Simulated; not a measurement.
# MoPd: from a trial structure to a relaxed crystal

Method: DFT PBE, scalar-relativistic, plane waves, PAW.

MoPd was placed on the FeSi (B20) structure type (P2_13, No. 198), with Mo in place of Fe, Pd in place of Si, at a guessed volume.

Input of the last, converged step (default PAW datasets):

```yaml
crystal:
  lattice:
    - [5.0286165523, 0.0, 0.0]
    - [0.0, 5.0286165523, 0.0]
    - [0.0, 0.0, 5.0286165523]
  atoms:
    - { symbol: Mo, position: [0.1483393912, 0.1483393912, 0.1483393912] }
    - { symbol: Mo, position: [0.3516606088, 0.8516606088, 0.6483393912] }
    - { symbol: Mo, position: [0.6483393912, 0.3516606088, 0.8516606088] }
    - { symbol: Mo, position: [0.8516606088, 0.6483393912, 0.3516606088] }
    - { symbol: Pd, position: [0.8495377957, 0.8495377957, 0.8495377957] }
    - { symbol: Pd, position: [0.6504622043, 0.1504622043, 0.3495377957] }
    - { symbol: Pd, position: [0.3495377957, 0.6504622043, 0.1504622043] }
    - { symbol: Pd, position: [0.1504622043, 0.3495377957, 0.6504622043] }
basis:
  ecutwfc: 420
kpoints:
  mp_grid: { grid: [8, 8, 8] }
hamiltonian:
  xc: pbe
scf:
  occupations: { method: gaussian, width: 0.1 }
output:
  forces: true
  stress: true
  eigenvalues: true
  write_density: true
  write_potential: true
  elf: true
  volumetric_format: npy
relax:
  adjacent_minimum: "off"
  f_tol: 0.01
  max_steps: 80
  cell: { stress_tol: 0.05 }
```

Launched as:

```bash
dft run input.yaml --threads 1 --pin off --max-ram 2560MiB --backend cpu --events-out ev --progress --plain --runs-dir out
```

The run took 100 s on 1 thread of Intel(R) Xeon(R) 6975P-C (Granite Rapids), on a shared host, peak memory 0.64 GiB.

End of the output:

```
SCF converged after 7 iterations
Free energy (F): -47712.892660 eV
Harris-Foulkes:  -47712.892660 eV  (|F-HF|=7.28e-12)
Internal energy: -47712.842772 eV  (E = F + TS)
E sigma→0 (E₀):  -47712.867716 eV
Entropy (-TS):   -0.049888 eV (-6.236 meV/atom)
Fermi energy:    19.731737 eV
--- Per-component energies (eV) ---
  E_band       = -908.275080
  E_kinetic    = 3812.496431
  E_local      = -10963.224305  (includes V_loc(G=0)·N_el)
  E_nonlocal   = 1432.616140
  E_hartree    = 4230.347414
  E_xc         = -1407.938848
  E_vxc        = -1761.587501  (∫ρ·V_xc dr)
  E_paw        = -27802.327729  (= ΣΔE_a)
  E_vpaw       = -1889.271578  (= ΣTr[D̂ρ^β])
  E_aug_tail   = 0.000901  (compensation charges beyond the density's cutoff)
  E_ewald      = -17014.812777
  E_smearing   = -0.049888  (= −TS)
  E_closure    = 0.000000  (closes the sum)
  Σ components = -47712.892660   (vs F -47712.892660, Δ=0.00e0)
--- Forces (eV/Å), atoms counted from 1 ---
  atom   1  Mo     0.00078529     0.00078529     0.00078529
  atom   2  Mo    -0.00078529    -0.00078529     0.00078529
  atom   3  Mo     0.00078529    -0.00078529    -0.00078529
  atom   4  Mo    -0.00078529     0.00078529    -0.00078529
  atom   5  Pd     0.00009869     0.00009869     0.00009869
  atom   6  Pd    -0.00009869    -0.00009869     0.00009869
  atom   7  Pd     0.00009869    -0.00009869    -0.00009869
  atom   8  Pd    -0.00009869     0.00009869    -0.00009869
  max |Σ_I F_I| component: 3.36e-17 eV/Å
--- Stress (GPa, compression-positive) ---
        0.021807       0.000000       0.000000
        0.000000       0.021807       0.000000
        0.000000       0.000000       0.021807
  P = ⅓ Tr σ = 0.0218 GPa (0.218 kbar)
--- Relaxed structure (4 steps of the walk, 4 accepted, 1 SCFs on fresh bases) ---
  F+E_penalty+E_count = -47712.89266044 eV   max|allowed force component| = 7.853e-4 eV/Å   (the final SCF, on the basis selected at the relaxed cell)
  cell:  # Å, volume = 127.0835 Å³
    - [5.027627, 0.000000, 0.000000]
    - [0.000000, 5.027627, 0.000000]
    - [0.000000, 0.000000, 5.027627]
  atoms:
    - { symbol: Mo, position: [0.149069, 0.149069, 0.149069] }
    - { symbol: Mo, position: [0.350931, 0.850931, 0.649069] }
    - { symbol: Mo, position: [0.649069, 0.350931, 0.850931] }
    - { symbol: Mo, position: [0.850931, 0.649069, 0.350931] }
    - { symbol: Pd, position: [0.849567, 0.849567, 0.849567] }
    - { symbol: Pd, position: [0.650433, 0.150433, 0.349567] }
    - { symbol: Pd, position: [0.349567, 0.650433, 0.150433] }
    - { symbol: Pd, position: [0.150433, 0.349567, 0.650433] }
```

Absolute energies hang on the potentials; compare differences alone.

The result has space group P2_13 (No. 198). Around Mo lie 7 Pd at 2.61–2.71 Å and 6 Mo at 3.10 Å; around Pd lie 7 Mo at 2.61–2.71 Å and 6 Pd at 3.10 Å.

Against the elements it lies at 0.33 eV/atom. Formation energies are uncorrected and refer to the elements' standard structures at the same level.

For metals, differences of a few meV/atom aren't resolved.

A structure relaxed within its symmetry needn't be a true minimum.